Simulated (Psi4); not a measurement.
**C2H5O− (ethanolate): PBE/cc-pVTZ-DK (sfX2C, density fitting, sweep point 2)**

Aim: the energy change on altering one bond length of C2H5O− (ethanolate) at PBE/cc-pVTZ-DK (sfX2C, density fitting, sweep point 2), from 2 runs. 

The calculation is run with Psi4 1.11.

### 1 The system as given

C2H5O−: 8 atoms, total charge -1, spin state singlet. SMILES: `CC[O-]`. Geometry: relaxed at GFN2-xTB.

Bond lengths: C1–C2 1.579 Å, C2–O3 1.295 Å, C1–H4 1.094 Å, C1–H5 1.090 Å, C1–H6 1.090 Å, C2–H7 1.162 Å, C2–H8 1.162 Å. Some angles: C1–C2–O3 116.1°, C1–C2–H7 103.6°, C1–C2–H8 103.6°, O3–C2–H7 114.7°, O3–C2–H8 114.7°, C2–C1–H4 111.2°, C2–C1–H5 109.6°, C2–C1–H6 109.6°, H7–C2–H8 102.5°, H4–C1–H5 109.1°.

### 2 A single-point energy at PBE/cc-pVTZ-DK (sfX2C, density fitting, sweep point 2)

File calc.dat:

```
memory 1.6 GB

molecule geom {
  -1 1
  C     -0.446280     0.594230    -0.263520
  C      0.477670    -0.570660     0.267650
  O      1.695330    -0.242880     0.563060
  H     -1.454700     0.230950    -0.482150
  H     -0.015560     1.016440    -1.170930
  H     -0.506470     1.382800     0.486080
  H      0.380600    -1.390740    -0.549500
  H     -0.130580    -1.020160     1.149300
  symmetry c1
}

set {
  basis                cc-pVTZ-DK
  puream               true
  scf_type             df
  dft_radial_points    99
  dft_spherical_points 590
  relativistic         x2c
}

energy("pbe")
```

The run is started by

```console
$ psi4 -i calc.dat -o calc.out -n 1
```

calc.out:

```text
[...]
  Running in c1 symmetry.
[...]
  Nuclear repulsion =   74.340914379972546
[...]
  Multiplicity = 1
[...]
  Nalpha       = 13
  Nbeta        = 13
[...]
    Number of basis functions: 160
[...]
    WARNING: The X2C and Dirac Hamiltonians have substatially different eigenvalues!
             This is probably caused by the recontraction of the basis set.
[...]
   @DF-RKS iter   1:  -153.67415845693475    1.01910e-01   7.42165e-03 ADIIS/DIIS
[...]
   @DF-RKS iter  10:  -154.36507685515537   -2.27301e-08   3.79029e-07 DIIS
[...]
    Orbital Energies [Eh]
    ---------------------
    Doubly Occupied:
       1A    -18.425987     2A     -9.698753     3A     -9.674517
       4A     -0.619626     5A     -0.440876     6A     -0.291296
       7A     -0.184280     8A     -0.168018     9A     -0.115304
      10A     -0.100551    11A     -0.074335    12A      0.074351
      13A      0.080083
[...]
  @DF-RKS Final Energy:  -154.36507685515537
   => Energetics <=
    Nuclear Repulsion Energy =             74.3409143799725456
    One-Electron Energy =                -362.8918456472404159
    Two-Electron Energy =                 155.5177089315762373
    DFT Exchange-Correlation Energy =     -21.3318545194637501
    Empirical Dispersion Energy =           0.0000000000000000
    VV10 Nonlocal Energy =                  0.0000000000000000
    Total Energy =                       -154.3650768551553654
[...]
 Multipole Moments:
 ------------------------------------------------------------------------------------
     Multipole            Electronic (a.u.)      Nuclear  (a.u.)        Total (a.u.)
 ------------------------------------------------------------------------------------
 L = 1.  Multiply by 2.5417464519 to convert [e a0] to [Debye]
 Dipole X            :          3.5505474           -4.2938410           -0.7432936
 Dipole Y            :         -0.2100650            0.5566811            0.3466161
 Dipole Z            :          1.1133266           -1.4129876           -0.2996610
 Magnitude           :                                                    0.8731694
[...]
```

Wall time 20 s (1 thread of Intel Xeon 6975P-C (Granite Rapids), shared host); peak memory 1.2 GiB.

### 3 The distorted shape

File calc.dat:

```
memory 1600 mb

molecule mol {
  -1 1
  C     -0.689836     0.528668    -0.322608
  C      0.234114    -0.636222     0.208562
  O      1.695330    -0.242880     0.563060
  H     -1.698256     0.165388    -0.541238
  H     -0.259116     0.950878    -1.230018
  H     -0.750026     1.317238     0.426992
  H      0.137044    -1.456302    -0.608588
  H     -0.374136    -1.085722     1.090212
  symmetry c1
}

set basis cc-pVTZ-DK
set puream true
set scf_type df
set dft_radial_points 99
set dft_spherical_points 590
set relativistic x2c

e_tot = energy("pbe")
```

The run is started by

```console
$ psi4 -n 1 calc.dat calc.out
```

calc.out:

```text
[...]
  Running in c1 symmetry.
[...]
  Nuclear repulsion =   69.565776191691441
[...]
  Multiplicity = 1
[...]
  Nalpha       = 13
  Nbeta        = 13
[...]
    Number of basis functions: 160
[...]
    WARNING: The X2C and Dirac Hamiltonians have substatially different eigenvalues!
             This is probably caused by the recontraction of the basis set.
[...]
   @DF-RKS iter   1:  -153.72380867565516   -2.10623e-01   6.93452e-03 ADIIS/DIIS
[...]
   @DF-RKS iter  10:  -154.33724417795236   -4.82764e-08   3.29093e-07 DIIS
[...]
    Orbital Energies [Eh]
    ---------------------
    Doubly Occupied:
       1A    -18.424995     2A     -9.715235     3A     -9.689396
       4A     -0.527012     5A     -0.449274     6A     -0.312500
       7A     -0.187939     8A     -0.176685     9A     -0.109306
      10A     -0.095087    11A     -0.043090    12A      0.089677
      13A      0.093710
[...]
  @DF-RKS Final Energy:  -154.33724417795236
   => Energetics <=
    Nuclear Repulsion Energy =             69.5657761916914410
    One-Electron Energy =                -353.5510158789049910
    Two-Electron Energy =                 150.8576786888673382
    DFT Exchange-Correlation Energy =     -21.2096831796061309
    Empirical Dispersion Energy =           0.0000000000000000
    VV10 Nonlocal Energy =                  0.0000000000000000
    Total Energy =                       -154.3372441779523569
[...]
 Multipole Moments:
 ------------------------------------------------------------------------------------
     Multipole            Electronic (a.u.)      Nuclear  (a.u.)        Total (a.u.)
 ------------------------------------------------------------------------------------
 L = 1.  Multiply by 2.5417464519 to convert [e a0] to [Debye]
 Dipole X            :          3.4502096           -4.6985641           -1.2483545
 Dipole Y            :         -0.2368338            0.4477351            0.2109013
 Dipole Z            :          1.0890523           -1.5111756           -0.4221233
 Magnitude           :                                                    1.3345623
[...]
```

Wall time 20 s (1 thread of Intel Xeon 6975P-C (Granite Rapids), shared host); peak memory 1.2 GiB.

### 4 Summary of results

At PBE/cc-pVTZ-DK (sfX2C, density fitting, sweep point 2):

| quantity | value |
| --- | --- |
| first shape: total energy | -154.36508 Eh |
| first shape: HOMO energy | 2.18 eV |
| first shape: LUMO energy | 5.46 eV |
| first shape: HOMO–LUMO gap (to an unbound level, set by the basis) | 3.28 eV |
| distorted shape: total energy | -154.33724 Eh |
| distorted shape: HOMO energy | 2.55 eV |
| distorted shape: LUMO energy | 5.20 eV |
| distorted shape: HOMO–LUMO gap (to an unbound level, set by the basis) | 2.65 eV |
| energy change with the C2–O3 bond stretched from 1.295 to 1.554 Å | 0.757 eV |

With the C2–O3 bond stretched from 1.295 to 1.554 Å the energy rises by 0.76 eV (73.1 kJ/mol). The first shape isn't relaxed at this level, so the change isn't measured from a minimum. The HOMO (first shape) lies at positive energy, 2.18 eV, as semi-local functionals often give for anions; only total energies tell whether the electron is bound. The HOMO (distorted shape) lies at positive energy, 2.55 eV, as semi-local functionals often give for anions; only total energies tell whether the electron is bound.
